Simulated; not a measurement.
We consider antifluorite Na2Se, described by HSE06 (PAW).

Settings: plane-wave cutoff 460 eV, 6×6×6 k mesh, Fermi–Dirac smearing 0.01 eV, scalar-relativistic PAW data made under PBE.

Cell (relaxed at this level):

```
Na2Se
1.0
    0.00000     3.40044     3.40044
    3.40044     0.00000     3.40044
    3.40044     3.40044     0.00000
Na Se
2 1
Direct
  0.25000   0.25000   0.25000
  0.75000   0.75000   0.75000
  0.00000   0.00000   0.00000
```

Problem. Estimate the bulk modulus B0, band gap and pressure derivative B′ of the bulk modulus that the calculation returns.

Solution. 
- bulk modulus B0: 25.5 GPa
- band gap: 2.98 eV (on the SCF k mesh) (direct)
- pressure derivative B′ of the bulk modulus: 4.3

Spin–orbit coupling is not included.

Static lattice: no zero-point or thermal effects.

It cost very roughly 6 core-minutes of CPU time.
